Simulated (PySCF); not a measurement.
C₂H₆OS, charge -1, doublet, at the geometry of the source list (a state made from the parent by changing its charge; the spin is typed, not shown lowest) (a gas-phase anion, which may not be bound at this level); PySCF with CASSCF(3,4)/6-31G.

Starting point, a job that works:

Here is a job for PySCF.
```python
from pyscf import gto, scf, mcscf
import numpy

mol = gto.Mole()
mol.atom = '''
    C    -1.28840000    0.15050000   -0.46810000
    S    -0.07470000   -1.06110000    0.22790000
    C     1.37190000    0.08840000    0.10840000
    O    -0.38500000   -1.16370000    1.65270000
    H    -2.26630000   -0.31910000   -0.44850000
    H    -1.00550000    0.37880000   -1.48890000
    H    -1.30080000    1.04440000    0.14530000
    H     1.15880000    0.99750000    0.65890000
    H     2.22580000   -0.41520000    0.54970000
    H     1.56420000    0.29940000   -0.93740000
'''
mol.basis = '6-31g'
mol.charge = -1
mol.spin = 1
mol.verbose = 4
mol.build()

mf = scf.ROHF(mol)
mf.kernel()
mc = mcscf.CASSCF(mf, 4, 3)
mc.fix_spin_(ss=0.75)
mc.kernel()
occ = numpy.linalg.eigvalsh(mc.fcisolver.make_rdm1(mc.ci, mc.ncas, mc.nelecas))[::-1]
ss = mc.fcisolver.spin_square(mc.ci, mc.ncas, mc.nelecas)[0]
print('natural occupations', occ.round(4), ' <S^2>', round(ss, 4))
```

It converges to -551.21682 Eh.

Edit:
```diff
 mf.kernel()
-mc = mcscf.CASSCF(mf, 4, 3)
+mc = mcscf.CASSCF(mf, 3, 4)
 mc.fix_spin_(ss=0.75)
```

What does the program do after this edit?

The numbers of orbitals and electrons are swapped; PySCF takes orbitals first. The run stops with an error: `AssertionError`.

Edit:
```diff
 mf.kernel()
-mc = mcscf.CASSCF(mf, 4, 3)
+mc = mcscf.CASSCF(mf, 53, 3)
 mc.fix_spin_(ss=0.75)
```

What happens when this is run?

The active space reaches past the basis. The run stops with an error: `AssertionError`.

Edit:
```diff
 mc.fix_spin_(ss=0.75)
+mc.max_cycle_macro = 1
 mc.kernel()
```

What does the program do after this edit?

max_cycle_macro is too small. The run doesn't converge: `1-step CASSCF not converged,   1 macro ( 21 JK   4 micro) steps`.
